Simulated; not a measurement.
# singlet [CClF2]− at 6 levels

Wanted: a comparison of 6 runs (HF/STO-3G, B3LYP/STO-3G, HSE06/STO-3G, r2SCAN0/STO-3G, RPA@PBE/STO-3G, CCSDT(Q)/STO-3G) of singlet [CClF2]−. 

Program for the calculation: unnamed code.

67 further runs of the same task are left out: 6 that didn't finish, 61 set aside as unsound or not needed.

## Step 1: The structure to begin with

The species is [CClF2]− (4 atoms), meant as a singlet with charge -1. SMILES of the parent species: `F[C](F)Cl`. The shape is that of a PBE0-D4/def2-TZVP optimisation. That shape belongs to the parent species and isn't relaxed for this state.

Bond lengths: F1–C2 1.315 Å, C2–F3 1.315 Å, C2–Cl4 1.719 Å. Angles: F1–C2–F3 110.6°, F1–C2–Cl4 114.1°, F3–C2–Cl4 114.1°.

## Step 2: A single-point energy at HF/STO-3G (run 1)

in.yaml

```yaml
basis:
  gaussian:
    orbitals: STO-3G
crystal:
  periodic: [false, false, false]
  atoms:
    - {symbol: F, position_ang: [0.026200, 0.169300, 1.294600]}
    - {symbol: C, position_ang: [-0.230600, -0.190200, 0.056400]}
    - {symbol: F, position_ang: [0.573000, -1.160700, -0.318600]}
    - {symbol: Cl, position_ang: [-0.313000, 1.121200, -1.052700]}
total_charge: -1
hamiltonian:
  xc: hf
accuracy: high
```

Command:

```
$ dft run in.yaml --threads 1 --pin off --max-ram 2610MiB --events-out events.jsonl --progress --plain --runs-dir runs
```

Output:

```text
Warning: RAYON_NUM_THREADS=1 ignored (pool sized by the plan → 1); use --threads N
Functional definition: HF
  name "HF"
  exchange = exact_x
  correlation = 0
443 factors; integrals over basis functions are off by at most 4.6e-8 eV
mean field evaluation 1: about -18714.5941 eV, gradient 1.9e1 eV
mean field evaluation 2: about -18714.8015 eV, gradient 1.9e1 eV
mean field evaluation 4: about -18716.5000 eV, gradient 2.4e0 eV
mean field evaluation 8: about -18716.5793 eV, gradient 3.4e-4 eV
mean field -18716.57928238 eV, -687.8216020745 hartree, gradient 3.8e-8 eV, S^2 0.000000; 0 other end points of the search recorded, 0 dependent functions left out
reference -18716.57928238 eV, -687.8216020745 hartree; 21, 21 occupied and 3, 3 virtual orbitals, 443 factors
Total energy: -18716.57928238 eV, -687.8216020745 hartree
```

It took 0.12 s on 1 thread of Arm Neoverse V2, shared host.

## Step 3: A single-point energy at B3LYP/STO-3G (run 2)

in.yaml, as its differences from that of step 2:

```diff
@@ -1,4 +1 @@
-basis:
-  gaussian:
-    orbitals: STO-3G
 crystal:
@@ -10,5 +7,8 @@
     - {symbol: Cl, position_ang: [-0.313000, 1.121200, -1.052700]}
+basis:
+  gaussian:
+    orbitals: STO-3G
 total_charge: -1
 hamiltonian:
-  xc: hf
+  xc: {name: B3LYP}
 accuracy: high
```

Command:

```
$ dft run in.yaml --threads 1 --pin off --max-ram 2610MiB --events-out events.jsonl --progress --plain --runs-dir runs
```

Output:

```text
Warning: RAYON_NUM_THREADS=1 ignored (pool sized by the plan → 1); use --threads N
Functional definition: B3LYP
  name "B3LYP"
  parameter a0 = 0.2
  parameter ax = 0.72
  parameter ac = 0.81
  exchange = (1 - a0 - ax)*slater_x + ax*b88_x + a0*exact_x
  correlation = (1 - ac)*vwn_rpa_c + ac*lyp_c
443 factors; integrals over basis functions are off by at most 4.6e-8 eV
mean field evaluation 1: about -18757.1068 eV, gradient 1.2e1 eV
mean field evaluation 2: about -18757.6761 eV, gradient 5.7e0 eV
mean field evaluation 4: about -18757.8213 eV, gradient 2.6e-1 eV
mean field evaluation 8: about -18757.8378 eV, gradient 1.9e-3 eV
mean field -18757.83776922 eV, -689.3378234999 hartree, gradient 6.3e-8 eV, S^2 0.000000; 0 other end points of the search recorded, 0 dependent functions left out
reference -18757.83778899 eV, -689.3378242264 hartree; 21, 21 occupied and 3, 3 virtual orbitals, 443 factors
Total energy: -18757.83778899 eV, -689.3378242264 hartree
```

Run time: 1.1 s. Hardware: 1 thread of Arm Neoverse V2, shared host; peak memory 0.096 GiB.

Runs 3 to 5 aren't shown in full; the table further down has their settings and results.

## Step 4: A single-point energy at CCSDT(Q)/STO-3G (run 6)

input.yaml

```yaml
crystal:
  periodic: [false, false, false]
  atoms:
    - symbol: F
      position_ang: [0.026200, 0.169300, 1.294600]
    - symbol: C
      position_ang: [-0.230600, -0.190200, 0.056400]
    - symbol: F
      position_ang: [0.573000, -1.160700, -0.318600]
    - symbol: Cl
      position_ang: [-0.313000, 1.121200, -1.052700]
basis:
  gaussian: {orbitals: STO-3G}
total_charge: -1
magnetization: {spin_polarized: false}
correlation: {method: ccsdt_q, frozen_orbitals: {C: 1, Cl: 5, F: 1}}
accuracy: high
scf: {omitted_lower_state_checks: [cluster_reference, increment]}
```

Command:

```
$ dft run input.yaml --threads 1 --pin off --max-ram 2610MiB --events-out events.jsonl --progress --plain --runs-dir runs
```

Output, shortened:

```text
Warning: RAYON_NUM_THREADS=1 ignored (pool sized by the plan → 1); use --threads N
[... 2 set-up lines as earlier in the session ...]
[...]
443 factors; integrals over basis functions are off by at most 4.6e-8 eV
[...]
mean field -18716.57928238 eV, -687.8216020745 hartree, gradient 3.8e-8 eV, S^2 0.000000; 0 other end points of the search recorded, 0 dependent functions left out
8 core orbitals not correlated: weight in the atoms' cores, before any rotation towards them, 1.000 or more for the frozen orbitals, at most 0.000 for the correlated occupied ones
reference -18716.57928238 eV, -687.8216020745 hartree; 13, 13 occupied and 3, 3 virtual orbitals, 443 factors
second order -1.62056775 eV of doubles, -0.00000000 eV of singles
cycle   1  -1.91171516 eV  change   -2.9e-1 eV  update   5.5e-2
[...]
cycle  22  -2.15888809 eV  change  -8.8e-10 eV  update   2.4e-9
perturbative correction -0.00027261 eV, -0.0000100182 hartree
Total energy: -18718.73844308 eV, -687.9009497666 hartree
Checks for a lower state left out: cluster_reference, increment
```

Run time: 0.42 s. Hardware: 1 thread of Arm Neoverse V2, shared host.

## Step 5: All runs side by side

| run | level | frozen core orbitals | energy (Eh) | wall time |
| --- | --- | --- | --- | --- |
| 1 | HF/STO-3G | – | -687.821602 | 0.12 s |
| 2 | B3LYP/STO-3G | – | -689.337824 | 1.1 s |
| 3 | HSE06/STO-3G | – | -689.020490 | 1.2 s |
| 4 | r2SCAN0/STO-3G | – | -689.301405 | 2.4 s |
| 5 | RPA@PBE/STO-3G | 8 | -687.949780 | 1.6 s |
| 6 | CCSDT(Q)/STO-3G | 8 | -687.900950 | 0.42 s |

## Step 6: Results

```
                                          quantity          value
                               run 6: total energy  -687.90095 Eh
run 6: correlation energy (8 core orbitals frozen)      -79.3 mEh
                              run 6: T1 diagnostic          0.008
```

Totals of different functionals can't be ranked against each other. In runs 1, 2, 3, 4, 5, 6 the basis is minimal, so the values are rough. All runs together took 6.9 s, the longest 2.4 s.
